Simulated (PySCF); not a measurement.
Work out the structure from these simulated measurements.

Elements present: C, H and N. Monoisotopic mass: 93.0578 u.

* XPS: C1s 290.5, C1s 290.7, C1s 290.7, C1s 291.0, C1s 291.0, C1s 291.0, N1s 404.4 eV [ΔSCF SCAN, pcX-2 on the ionised atom, pcseg-1 elsewhere, spin-free X2C]
* UV, strongest line: among the 10 lowest singlet transitions: S7 at 7.33 eV (169 nm, f = 0.505) [TDDFT CAM-B3LYP/def2-SVPD]
* 1H NMR: chemical shifts (computed TMS as zero) by class: 8.81 (1 H), 8.69 (1 H), 7.85 (1 H), 7.25 (1 H), 2.41 (3 H) ppm [GIAO HF/pcSseg-2]
* Valence photoelectron: vertical ionisation energy: 9.31 eV [ΔSCF CAM-B3LYP/def2-SVPD]
* 13C NMR: chemical shifts (computed TMS as zero) by class: 162.9 (1 C), 159.4 (1 C), 149.4 (1 C), 139.9 (1 C), 129.2 (1 C), 18.6 (1 C) ppm [GIAO HF/pcSseg-2]
* Couplings: largest of the computed one-bond spin–spin couplings (means over like bonds): 13C–1H +186.9, 13C–1H +183.6, 13C–1H +169.4, 13C–1H +164.8, 13C–1H +133.6 (×3), 13C–13C +60.3, 13C–13C +60.2, 13C–13C +59.0 Hz [B3LYP/pcJ-1, spin–dipole term left out]
* NMR, other nuclei: isotropic shieldings of nuclei other than C and H, by class: -107 (1 N) ppm [GIAO HF/pcSseg-2]
* Rotational structure: rotational constants A, B, C: 5.719, 2.588, 1.802 GHz [PBE0-D3(BJ)/def2-SVP]

Gas-phase values; electronic properties from PySCF, density fitting. Levels stand in brackets. Geometry: PBE0-D3(BJ)/def2-SVP; no solvent, vibrations or thermal averaging. NMR values are class means; diastereotopic atoms form classes of their own.

Q: Which formula fits the mass and the elements?

A: C6H7N (calculated 93.0578). No other formula that holds each of these elements comes within 0.0003 u with a fitting electron parity and a possible valence count.

Q: Give a SMILES that accounts for the data.

A: Numbering: `[CH3:1][c:2]1[cH:3][cH:4][cH:5][n:6][cH:7]1`. Its formula, C6H7N, gives 4 degrees of unsaturation: 1 ring and 3 π bonds in the structure found (Kekulé form). 6 carbons fall into 6 classes; from least to most shielded: aromatic CH next to a ring nitrogen [C7] (162.9 ppm), aromatic CH next to a ring nitrogen [C5] (159.4 ppm), aromatic CH carbon [C3] (149.4 ppm), substituted aromatic carbon [C2] (139.9 ppm), aromatic CH carbon [C4] (129.2 ppm), benzylic-type carbon [C1] (18.6 ppm). Hydrogen classes from least to most shielded: 1 H on an aromatic CH next to a ring nitrogen, C7 (8.81 ppm), 1 H on an aromatic CH next to a ring nitrogen, C5 (8.69 ppm), 1 H on an aromatic CH carbon, C3 (7.85 ppm), 1 H on an aromatic CH carbon, C4 (7.25 ppm), 3 H on a benzylic-type carbon, C1 (2.41 ppm). The other shieldings belong to: -107 ppm, pyridine-type nitrogen [N6]. The couplings run between: +186.9 Hz, aromatic CH next to a ring nitrogen [C5] and its hydrogen; +183.6 Hz, aromatic CH next to a ring nitrogen [C7] and its hydrogen; +169.4 Hz, aromatic CH carbon [C4] and its hydrogen; +164.8 Hz, aromatic CH carbon [C3] and its hydrogen; +133.6 Hz, benzylic-type carbon [C1] and its hydrogen (with 2 like pairs); +60.3 Hz, aromatic CH carbon [C3] and aromatic CH carbon [C4]; +60.2 Hz, substituted aromatic carbon [C2] and aromatic CH carbon [C3]; +59.0 Hz, aromatic CH carbon [C4] and aromatic CH next to a ring nitrogen [C5]. The core levels belong to: C1s 290.5 eV, aromatic CH carbon [C4]; C1s 290.7 eV, substituted aromatic carbon [C2]; C1s 290.7 eV, aromatic CH carbon [C3]; C1s 291.0 eV, aromatic CH next to a ring nitrogen [C7]; C1s 291.0 eV, benzylic-type carbon [C1]; C1s 291.0 eV, aromatic CH next to a ring nitrogen [C5]; N1s 404.4 eV, pyridine-type nitrogen [N6]. The hole state at 290.7 eV has ⟨S²⟩ = 0.83 against 0.75, so that value is less sure. The hole state at 290.7 eV has ⟨S²⟩ = 0.84 against 0.75, so that value is less sure. The hole state at 291.0 eV has ⟨S²⟩ = 0.82 against 0.75, so that value is less sure. The first electron is taken from the HOMO, whose largest Löwdin shares are 0.21 on the substituted aromatic carbon, 0.20 on an aromatic CH next to a ring nitrogen, 0.18 on an aromatic CH next to a ring nitrogen and 0.15 on an aromatic CH carbon. By its constants the optimised geometry is an asymmetric top. Structure: `Cc1cccnc1`. Computed isomers that give other values at the same levels: `C#CCCCC#N` (rotational constant A: 4.675 GHz; this holds for the one conformer computed); `Nc1ccccc1` (vertical ionisation energy: 7.87 eV); `CC=C=C(C)C#N` (rotational constant A: 4.471 GHz; this holds for the one conformer computed). The assignments are read from this structure; whether some other isomer fits the data as well wasn't checked.

Time and hardware: 8 timed runs behind this (inputs of 14 atoms) needed 26 s to 2.5 min of wall time each (median 53 s), on one thread of Arm Neoverse V1 or Arm Neoverse V2 (where recorded). For example: PBE0-D3(BJ)/def2-SVP geometry optimisation (3 runs), 26 to 53 s each; HF/pcSseg-2 NMR shielding, 38 s; B3LYP/pcJ-1 indirect spin-spin coupling, 52 s; TDDFT CAM-B3LYP/def2-SVPD (2 runs), 53 s to 2.5 min each. This isn't a like-for-like benchmark. Some hosts were shared, so the times are rough.
